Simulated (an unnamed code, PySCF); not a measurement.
**Zinc-blende AlAs: smallest direct gap on the k points sampled by level of theory**

No measured value is used here.

```tsv
level (code)	value (eV)	cell (Å³/atom)
LDA (unnamed code)	1.85	22.68
PBE (unnamed code)	2.05	22.68
PBE-D4 (unnamed code)	2.04	22.71
B3LYP (VWN-RPA form) (unnamed code)	3.28	22.68
HSE06+SOC (unnamed code)	2.84	22.68
PBE0+SOC (unnamed code)	3.46	22.68
Hartree–Fock (unnamed code)	9.07	22.68
G0W0@Hartree–Fock (PySCF)	4.72 ± 0.09	22.68
G0W0@PBEsol (unnamed code)	2.93	22.67
```

At these levels the smallest gap is indirect and lower: LDA 1.35, PBE 1.45, PBE-D4 1.45, B3LYP (VWN-RPA form) 2.74, HSE06+SOC 1.97, PBE0+SOC 2.62, Hartree–Fock 7.36, G0W0@Hartree–Fock 3.61, G0W0@PBEsol 2.23 eV. Computed values are for a static lattice. Spin–orbit coupling is included only where a level's name says +SOC; with heavier elements it mostly lowers gaps and can invert bands.  A ± on a computed value is a rough bar: the spread of its extrapolation, a floor set from checks against published values, or a statistical error. Values are at the measured cell; PBE-D4 at the level's own equilibrium cell. Cutoffs and k meshes differ between the levels. The unnamed code's density-functional and Hartree–Fock values are scalar-relativistic unless marked +SOC, with PAW data made under PBE.

The unnamed code is a first-principles code.
